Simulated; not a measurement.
Rock-salt CaTe, treated with PBEsol (plane waves, PAW).

A relaxed, unreconstructed slab of the (100) face has 8 atoms, two equal faces of 19.800 Å² each and an energy of -34793.4052 eV. A bulk cell of 4 atoms with the same orientation and in-plane k mesh has -17397.1337 eV. Energies are extrapolated to zero smearing.

Run with plane-wave cutoff 500 eV, 6×6×1 k mesh (along the axes of the cell as run), gaussian smearing 0.02 eV, scalar-relativistic PAW data made under PBE.

Worked out: γ = (E_slab − N E_bulk per atom)/2A = [-34793.4052 − 8 × (-17397.1337/4)]/(2 × 19.800) = 0.0218 eV/Å². With 16.022 J/m² per eV/Å² this is 0.35 J/m², or 0.43 eV per surface cell and face.

The program is a code for electronic structure.
